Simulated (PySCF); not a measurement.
One of the candidates below gave these computed data.

All candidates are C4H7N.

* 13C NMR: chemical shifts (computed TMS as zero) by class: 54.5 (1 C), 25.1 (1 C), 10.0 (2 C) ppm [GIAO PBE0/pcSseg-1]
* Rotational structure: rotational constants A, B, C: 10.728, 4.897, 4.508 GHz [GFN2-xTB]
* NMR, other nuclei: isotropic shieldings of nuclei other than C and H, by class: 233 (1 N) ppm [GIAO PBE0/pcSseg-1]
* Dipole: 1.37 D [wB97X-D/def2-SVPD]
* 1H NMR: chemical shifts (computed TMS as zero) by class: 3.80 (1 H), 2.32 (1 H), 1.87 (2 H), 1.31 (1 H), 0.42 (2 H) ppm [GIAO PBE0/pcSseg-1]
* UV, strongest line: among the 8 lowest singlet transitions: S3 at 8.01 eV (155 nm, f = 0.050) [TDDFT wB97X-D/def2-SVPD]

Gas-phase values; electronic properties from PySCF, density fitting. Levels stand in brackets. Geometry: GFN2-xTB, one conformer, isolated molecule. NMR classes are plain means over equivalent atoms (diastereotopic ones count apart unless rotation or inversion swaps them), as if these changed places fast.

Problem. Which candidate is it?
A. `[C-]#[N+]C(C)C`
B. `[H]/N=C\CC=C`
C. `[C-]#[N+]CCC`
D. `C#CCCN`
E. `N[C@H]1[C@H]2C[C@@H]12`

Solution. E. It is `N[C@H]1[C@H]2C[C@@H]12`. Numbering: `[NH2:1][C@H:2]1[C@H:3]2[CH2:4][C@@H:5]12`. Its formula, C4H7N, gives 2 degrees of unsaturation: 2 rings and 0 π bonds in the structure found. 4 carbons fall into 3 classes; from least to most shielded: ring sp3 carbon bound to nitrogen [C2] (54.5 ppm), three-membered-ring carbon [C4] (25.1 ppm), sp3 carbon at a ring junction [C3/C5] (10.0 ppm, 2 C). Hydrogen classes from least to most shielded: 1 H on an sp3 carbon bound to nitrogen, C2 (3.80 ppm), 1 H on a three-membered-ring carbon, C4 (2.32 ppm), 2 H on 2 like atoms (sp3 carbon at a ring junction), C3/C5 (1.87 ppm), 1 H on a three-membered-ring carbon, C4 (1.31 ppm), 2 H on a primary amine nitrogen, N1 (0.42 ppm). The other shieldings belong to: 233 ppm, primary amine nitrogen [N1]. The optimised geometry has point group Cs and is an asymmetric top.

The others, at the same levels:
- `[C-]#[N+]CCC` fails: it has 4 carbon classes against 3; its computed 13C shifts are 181.9 (1 C), 42.4 (1 C), 28.5 (1 C), 13.5 (1 C) ppm, 1H shifts are 3.46 (2 H), 1.64 (2 H), 1.28 (3 H) ppm and smallest rotational constant is 2.905 GHz (against 4.508 GHz).
- `C#CCCN` fails: it has 4 carbon classes against 3; its computed 13C shifts are 85.8 (1 C), 75.4 (1 C), 49.2 (1 C), 30.0 (1 C) ppm, 1H shifts are 3.00 (2 H), 2.18 (2 H), 1.37 (1 H), 0.54 (2 H) ppm and strongest line among the 8 lowest singlet transitions is S5 at 7.63 eV (162 nm, f = 0.062) (against S3 at 8.01 eV).
- `[H]/N=C\CC=C` fails: it has 4 carbon classes against 3; its computed 13C shifts are 174.7 (1 C), 140.8 (1 C), 125.9 (1 C), 54.4 (1 C) ppm, 1H shifts are 10.74 (1 H), 7.54 (1 H), 5.97 (1 H), 5.52 (1 H), 5.50 (1 H), 2.80 (2 H) ppm and rotational constant A is 18.563 GHz (against 10.728 GHz).
- `[C-]#[N+]C(C)C` fails: its computed strongest line among the 8 lowest singlet transitions is S6 at 9.08 eV (137 nm, f = 0.082) (against S3 at 8.01 eV), rotational constant A is 8.014 GHz (against 10.728 GHz) and smallest rotational constant is 3.151 GHz (against 4.508 GHz).

Each candidate is one conformer, not necessarily the lowest. The conformers computed, where there is a choice (atom-mapped SMILES and torsion angles):
- `[NH2:1][C@H:2]1[C@H:3]2[CH2:4][C@@H:5]12`: H–N1–C2–C3 -155°, H–N1–C2–C3 85°
- `[C-:1]#[N+:2][CH2:3][CH2:4][CH3:5]`: N2–C3–C4–C5 -66°
- `[CH:1]#[C:2][CH2:3][CH2:4][NH2:5]`: C2–C3–C4–N5 180°, H–N5–C4–C3 -60°, H–N5–C4–C3 60°
- `[H]/[N:5]=[CH:4]\[CH2:3][CH:2]=[CH2:1]`: C1–C2–C3–C4 105°, C2–C3–C4–N5 118°

Wall-clock times with 12 atoms in the input: PBE0/pcSseg-1 NMR shielding (4 runs), 8.4 to 11 s each; TDDFT PBE0/def2-SVPD, 14 s; TDDFT wB97X-D/def2-SVPD (3 runs), 13 to 16 s each. They ran on one thread of Intel Xeon Platinum 8259CL (where recorded). The times give a sense of scale, and aren't a controlled comparison. Some hosts were shared with other jobs.
